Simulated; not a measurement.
# BH₅OSi (built from SMILES OB[SiH3]): search for a transition state

Wanted: the transition state of a 1,2-elimination (form Si2–H4 and break B1–Si2, O3–H4). The guess is relaxed with those distances held, a saddle search follows, and vibrations and two downhill relaxations check it.

Program: an electronic-structure code, Gaussian basis. Level of theory: PBE0-D4, def2-SVP first, then def2-TZVP. These are calculated values, not measurements.

21 further runs of the same task are left out: 21 set aside as unsound or not needed.

## 1. Starting geometry

The guess: 8 atoms, charge 0, spin multiplicity 1.

Atoms are counted from 1 here; the program's logs count them from 0.

Bond lengths: B1–O3 1.323 Å, B1–H5 1.165 Å, Si2–H6 1.484 Å, Si2–H7 1.468 Å, Si2–H8 1.482 Å, O3–H4 1.261 Å. Angles: O3–B1–H5 122.7°, H6–Si2–H7 105.8°, H6–Si2–H8 107.6°, H7–Si2–H8 106.4°, B1–O3–H4 99.6°.

Geometry (Å):

```
B    -1.0244   -0.4919   -0.8213
Si    0.6224    0.7472    0.1279
O    -0.8739   -1.4397    0.0900
H     0.0494   -0.9257    0.7789
H    -1.8278   -0.5511   -1.6635
H     1.7084   -0.2618    0.1974
H     1.2777    2.0184   -0.2030
H     0.0682    0.9045    1.4937
```

Distances that are to change: Si2–H4 1.88 Å, B1–Si2 2.27 Å, O3–H4 1.26 Å.

## 2. Relaxing the guess with the reacting distances held

Contents of hold/in.yaml:

```yaml
crystal:
  periodic: [false, false, false]
  atoms:
    - {symbol: B, position_ang: [-1.024400, -0.491900, -0.821300]}
    - {symbol: Si, position_ang: [0.622400, 0.747200, 0.127900]}
    - {symbol: O, position_ang: [-0.873900, -1.439700, 0.090000]}
    - {symbol: H, position_ang: [0.049400, -0.925700, 0.778900]}
    - {symbol: H, position_ang: [-1.827800, -0.551100, -1.663500]}
    - {symbol: H, position_ang: [1.708400, -0.261800, 0.197400]}
    - {symbol: H, position_ang: [1.277700, 2.018400, -0.203000]}
    - {symbol: H, position_ang: [0.068200, 0.904500, 1.493700]}
basis:
  gaussian: {orbitals: def2-SVP}
hamiltonian: {xc: pbe0, dispersion: d4}
relax: {f_tol: 0.08, max_steps: 120, escape_saddle: false, constraints: [{distance: [1, 3]}, {distance: [0, 1]}, {distance: [2, 3]}]}
```

The command line of these runs was not kept.

Further steps of the session: Saddle search in the small basis; Saddle search in triple zeta; Vibrations at the point found; Relaxing after a step of 0.30 Å one way along the mode; Relaxing after a step of 0.30 Å the other way along the mode.

Before running it: what results should come out? Wanted: imaginary mode; barrier from the start side; barrier from the end side; energy of the step; pairs that change; zero-point energy at the saddle.

**Answer**, as computed:

```
                       quantity                                                                       value
                 imaginary mode                                                                   142i cm⁻¹
    barrier from the start side                                                                243.8 kJ/mol
      barrier from the end side                                                                  5.2 kJ/mol
             energy of the step                                                               +238.6 kJ/mol
              pairs that change  Si2–H4 shortened, H4–H6 formed, B1–Si2 broken, Si2–H6 broken, O3–H4 broken
zero-point energy at the saddle                                                                    1.240 eV
```

One imaginary mode, 142i cm⁻¹, makes this a first-order saddle. Going downhill both ways gives the intended start and end. At PBE0-D4/def2-TZVP the electronic barrier is 243.8 kJ/mol, about 98 kT at 298 K, and the step runs 238.6 kJ/mol uphill.

Timing: 97 of the runs behind this (inputs of 3 to 8 atoms) took 0.2 to 53 s of wall time each (median 1.6 s), on 2 threads (processor not recorded). Of these: PBE0-D4/def2-TZVP relaxation (2 runs, 3 to 5 atoms), 1.6 to 2.3 s each; PBE0-D4/def2-SVP (8 atoms), 12 s; PBE0-D4/def2-TZVP (2 runs, 8 atoms), 13 to 24 s each; PBE0-D4/def2-TZVP vibrational analysis (5 runs, 3 to 8 atoms), 3.7 to 44 s each. The times give a sense of scale, and aren't a controlled comparison. The program was a development build.
